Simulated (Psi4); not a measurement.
**AlPH6 (Al(PH3)H3): M06-L/aug-cc-pVDZ**

What is the energy change on altering one bond length of AlPH6 (Al(PH3)H3) at M06-L/aug-cc-pVDZ? 

The calculation is run with Psi4 1.11.

4 further runs of the same task are left out: 3 that didn't finish, 1 set aside as unsound or not needed.

## Step 1: The system as given

The species is AlPH6 (8 atoms), meant as a singlet with charge 0. As SMILES, `[H][Al]([H])([H])<-[PH3]`. Geometry: a GFN2-xTB relaxation, a rough one for these elements and not checked as a minimum.

Bond lengths: Al1–P2 2.511 Å, P2–H3 1.382 Å, P2–H4 1.382 Å, P2–H5 1.382 Å, Al1–H6 1.569 Å, Al1–H7 1.567 Å, Al1–H8 1.569 Å. Some angles: Al1–P2–H3 122.1°, Al1–P2–H4 121.1°, Al1–P2–H5 122.9°, P2–Al1–H6 95.6°, P2–Al1–H7 95.8°, P2–Al1–H8 95.7°, H3–P2–H4 94.5°, H3–P2–H5 94.5°, H4–P2–H5 94.5°, H6–Al1–H7 119.1°.

## Step 2: The energy at M06-L/aug-cc-pVDZ

input.in

```
memory 1.6 GB

molecule {
  0 1
  Al    -0.004720     0.010610    -1.471770
  P     -0.004240    -0.001220     1.038800
  H      0.670990     0.952590     1.777140
  H      0.509580    -1.071000     1.747700
  H     -1.162200     0.080150     1.789520
  H      1.557000    -0.010290    -1.624410
  H     -0.766580     1.371240    -1.623740
  H     -0.799830    -1.332080    -1.633240
  symmetry c1
  no_reorient
  no_com
}

set globals {
  reference rks
  puream true
  e_convergence 1e-09
  d_convergence 1e-08
  scf_type pk
  dft_radial_points 99
  dft_spherical_points 590
}

energy('m06-l/aug-cc-pVDZ')
print_variables()
```

Run with:

```sh
$ psi4 -i input.in -o input.out -n 1
```

input.out:

```text
[...]
  Running in c1 symmetry.
[...]
  Nuclear repulsion =   87.776779275594706
[...]
  Multiplicity = 1
[...]
  Nalpha       = 17
  Nbeta        = 17
[...]
    Number of basis functions: 108
[...]
   @RKS iter   1:  -587.26700741111620   -3.88340e-01   2.95610e-03 ADIIS/DIIS
[...]
   @RKS iter  11:  -587.35087634154206   -1.21645e-11   3.53919e-09 DIIS
[...]
    Orbital Energies [Eh]
    ---------------------
    Doubly Occupied:
       1A    -76.815915     2A    -55.731513     3A     -6.565042
       4A     -4.675351     5A     -4.675349     6A     -4.670955
       7A     -4.062575     8A     -2.573723     9A     -2.566184
      10A     -2.566156    11A     -0.665380    12A     -0.404088
      13A     -0.403983    14A     -0.395108    15A     -0.293035
      16A     -0.253887    17A     -0.253754
[...]
  @RKS Final Energy:  -587.35087634154206
   => Energetics <=
    Nuclear Repulsion Energy =             87.7767792755947056
    One-Electron Energy =                -987.1610269150822887
    Two-Electron Energy =                 356.1937369732655725
    DFT Exchange-Correlation Energy =     -44.1603656753200369
    Empirical Dispersion Energy =           0.0000000000000000
    VV10 Nonlocal Energy =                  0.0000000000000000
    Total Energy =                       -587.3508763415420617
[...]
 Multipole Moments:
 ------------------------------------------------------------------------------------
     Multipole            Electronic (a.u.)      Nuclear  (a.u.)        Total (a.u.)
 ------------------------------------------------------------------------------------
 L = 1.  Multiply by 2.5417464519 to convert [e a0] to [Debye]
 Dipole X            :          0.2196450           -0.2192082            0.0004368
 Dipole Y            :         -0.2141789            0.2083234           -0.0058555
 Dipole Z            :          7.3413470           -5.8922416            1.4491054
 Magnitude           :                                                    1.4491173
[...]
```

Run time: 92 s. Hardware: 1 thread of AMD EPYC 7R43 (Zen 3), shared host; peak memory 0.69 GiB.

## Step 3: The distorted shape: energy and forces at M06-L/aug-cc-pVDZ

run.py

```python
import psi4

psi4.set_memory('1600 MB')
psi4.set_num_threads(1)
psi4.core.set_output_file('alh6p.out', False)

m = psi4.geometry("""
0 1
Al
P 1 2.510598
H 2 2.4882 1 122.07058
H 2 1.382382 3 94.5025 1 131.35857
H 2 1.382416 4 94.49724 3 -94.88579
H 1 1.569301 2 95.56714 4 -63.48744
H 1 1.566793 6 119.08043 2 99.81863
H 1 1.568786 7 119.13226 6 -160.49825
symmetry c1
no_reorient
no_com
""")

psi4.set_options({
    'basis': 'aug-cc-pVDZ',
    'reference': 'rks',
    'puream': True,
    'e_convergence': 1e-09,
    'd_convergence': 1e-08,
    'scf_type': 'pk',
    'dft_radial_points': 99,
    'dft_spherical_points': 590,
})

energy_value, wavefunction = psi4.gradient('m06-l', return_wfn=True)
print('gradient / Eh bohr^-1')
print(energy_value.np.round(6))
print(f'energy = {wavefunction.energy():.10f} Eh')
for k, v in sorted(psi4.core.scalar_variables().items()):
    print(f'{k:45s} {v:18.10f}')
```

Run with:

```sh
$ python run.py
```

alh6p.out:

```text
[...]
  Running in c1 symmetry.
[...]
  Nuclear repulsion =   84.570497487003806
[...]
  Multiplicity = 1
[...]
  Nalpha       = 17
  Nbeta        = 17
[...]
    Number of basis functions: 108
[...]
   @RKS iter   1:  -587.00458195589704   -3.15036e-01   3.96190e-03 ADIIS/DIIS
[...]
   @RKS iter  13:  -587.23374417160676   -1.47793e-11   7.00536e-09 DIIS
[...]
    Orbital Energies [Eh]
    ---------------------
    Doubly Occupied:
       1A    -76.845101     2A    -55.741753     3A     -6.587571
       4A     -4.699806     5A     -4.697093     6A     -4.693673
       7A     -4.072715     8A     -2.583972     9A     -2.576530
      10A     -2.576010    11A     -0.646307    12A     -0.407970
      13A     -0.402573    14A     -0.321908    15A     -0.285304
      16A     -0.263251    17A     -0.259033
[...]
  @RKS Final Energy:  -587.23374417160676
   => Energetics <=
    Nuclear Repulsion Energy =             84.5704974870038058
    One-Electron Energy =                -980.4564124354146770
    Two-Electron Energy =                 352.6355389077681934
    DFT Exchange-Correlation Energy =     -43.9833681309639388
    Empirical Dispersion Energy =           0.0000000000000000
    VV10 Nonlocal Energy =                  0.0000000000000000
    Total Energy =                       -587.2337441716067588
[...]
 Multipole Moments:
 ------------------------------------------------------------------------------------
     Multipole            Electronic (a.u.)      Nuclear  (a.u.)        Total (a.u.)
 ------------------------------------------------------------------------------------
 L = 1.  Multiply by 2.5417464519 to convert [e a0] to [Debye]
 Dipole X            :          0.0324423           -0.0403536           -0.0079114
 Dipole Y            :          1.1363386           -0.8196443            0.3166944
 Dipole Z            :         -0.6753625            1.7497069            1.0743444
 Magnitude           :                                                    1.1200776
[...]
  -Total Gradient:
     Atom            X                  Y                   Z
    ------   -----------------  -----------------  -----------------
       1       -0.000293162124     0.008094669692     0.002061759126
       2        0.000044406871     0.052554283486    -0.013422633546
       3       -0.000038656672    -0.043742115324     0.027073779789
       4        0.016184342368    -0.005800649970    -0.008867600717
       5       -0.015800661683    -0.006296847462    -0.009134236958
       6        0.004653774065     0.001864083992     0.002005245608
       7       -0.005382955485     0.001515976685     0.002082964265
       8        0.000649887493    -0.008303298002    -0.001936620771
[...]
```

Standard output:

```text
gradient / Eh bohr^-1
[[-2.9300e-04  8.0950e-03  2.0620e-03]
 [ 4.4000e-05  5.2554e-02 -1.3423e-02]
 [-3.9000e-05 -4.3742e-02  2.7074e-02]
 [ 1.6184e-02 -5.8010e-03 -8.8680e-03]
 [-1.5801e-02 -6.2970e-03 -9.1340e-03]
 [ 4.6540e-03  1.8640e-03  2.0050e-03]
 [-5.3830e-03  1.5160e-03  2.0830e-03]
 [ 6.5000e-04 -8.3030e-03 -1.9370e-03]]
energy = -587.2337441716 Eh
CURRENT ENERGY                                   -587.2337441716
CURRENT REFERENCE ENERGY                         -587.2337441716
DD SOLVATION ENERGY                                 0.0000000000
DFT FUNCTIONAL TOTAL ENERGY                      -587.2337441716
DFT TOTAL ENERGY                                 -587.2337441716
DFT VV10 ENERGY                                     0.0000000000
DFT XC ENERGY                                     -43.9833681310
GRID ELECTRONS ALPHA                               16.9999963768
GRID ELECTRONS BETA                                16.9999963768
GRID ELECTRONS TOTAL                               33.9999927536
NUCLEAR REPULSION ENERGY                           84.5704974870
ONE-ELECTRON ENERGY                              -980.4564124354
PCM POLARIZATION ENERGY                             0.0000000000
PE ENERGY                                           0.0000000000
SCF ITERATION ENERGY                             -587.2337441716
SCF ITERATIONS                                     13.0000000000
SCF TOTAL ENERGY                                 -587.2337441716
TWO-ELECTRON ENERGY                               352.6355389078
XC GRID RADIAL POINTS                              99.0000000000
XC GRID SPHERICAL POINTS                          590.0000000000
XC GRID TOTAL POINTS                           451452.0000000000
```

Run time: 2 min. Hardware: 1 thread of AMD EPYC 7R43 (Zen 3), shared host; peak memory 0.68 GiB.

## Step 4: Summary of results

Level: M06-L/aug-cc-pVDZ.

```
                                                         quantity          value
                                        first shape: total energy  -587.35088 Eh
                                       first shape: dipole moment         3.68 D
                                         first shape: HOMO energy       -6.91 eV
                                         first shape: LUMO energy       -0.59 eV
                                       first shape: HOMO–LUMO gap        6.32 eV
                                    distorted shape: total energy  -587.23374 Eh
                                   distorted shape: dipole moment         2.85 D
                                     distorted shape: HOMO energy       -7.05 eV
                                     distorted shape: LUMO energy       -4.79 eV
                                   distorted shape: HOMO–LUMO gap        2.26 eV
                        distorted shape: largest force on an atom     2.789 eV/Å
energy change with the P2–H3 bond stretched from 1.382 to 2.488 Å       3.187 eV
```

In words: One bond (distorted shape) is far stretched, which a spin-restricted single reference describes badly; a broken-symmetry solution may lie lower. With the P2–H3 bond stretched from 1.382 to 2.488 Å the energy rises by 3.19 eV (74 kcal/mol). The first shape isn't relaxed at this level, so the change isn't measured from a minimum. A restricted reference can't describe the breaking bond well at this length.
